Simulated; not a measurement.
C₄H₇N, SMILES C1=CCNC1: vertical energies of changing the electron count, run with the DFT code, driven from Python.

The script reads `c4h7n.xyz`:
```text
12

C    -0.81270    0.73830   -0.53390
C     0.47370    1.05570   -0.38960
C     1.22620   -0.08210    0.19460
N     0.21280   -1.10140    0.52510
C    -1.06130   -0.64640   -0.06200
H    -1.57250    1.37950   -0.95510
H     0.92280    1.99510   -0.67520
H     1.76830    0.22420    1.09490
H     1.94290   -0.48470   -0.52790
H     0.10190   -1.11210    1.53760
H    -1.34390   -1.29560   -0.89660
H    -1.85820   -0.67050    0.68810
```

The script, `c4h7n_ip.py`:
```python
# -*- coding: utf-8 -*-
"""Vertical ionisation energy of C4H7N."""

from dataclasses import dataclass

import dft as az


@dataclass(frozen=True)
class RunConfig:
    basis_set: str = "cc-pVDZ"
    xc: str = "cam_b3lyp"


settings = RunConfig()


def total_energy(molecule, charge=0, unpaired=0):
    calc = (
        molecule.calculation()
        .basis(gaussian=settings.basis_set)
        .functional(settings.xc)
    )
    if charge:
        calc = calc.charge(charge)
    if unpaired:
        calc = calc.spin("collinear", total=unpaired)
    report = calc.run(threads=1).report
    if report["published_state_doubts"]:
        print("  doubts:", report["published_state_doubts"])
    return report["free_energy_ev"]


def main():
    c4h7n = az.Crystal.molecule_from_extxyz("c4h7n.xyz")

    # delta-SCF style differences, no relaxation
    parent = total_energy(c4h7n, 0, 0)
    cation = total_energy(c4h7n, 1, 1)
    print(f"E(N)   = {parent:.5f} eV")
    print(f"E(N-1) = {cation:.5f} eV  (1 unpaired)")
    print(f"vertical ionisation energy {cation - parent:.3f} eV")


if __name__ == "__main__":
    main()
```

What does it cost to change the electron count at this fixed geometry?

At this unrelaxed geometry removing an electron costs 8.58 eV.

The run itself:

```console
$ python c4h7n_ip.py
E(N)   = -5748.04830 eV
E(N-1) = -5739.47327 eV  (1 unpaired)
vertical ionisation energy 8.575 eV
```

Total energies depend on the basis set; only differences at equal settings carry meaning. The geometry is a force-field or estimated start, not a minimum of this method, and the basis set is short of its limit. All parts are taken at fixed geometry, without zero-point energy. At an unrelaxed start these energies can be a whole eV from those at the minimum, and a small affinity can change sign. Hardware and time: 15 s on 1 thread of Intel(R) Xeon(R) Platinum 8259CL CPU @ 2.50GHz (Skylake/Cascade Lake), on a shared host, peak memory 0.41 GiB.
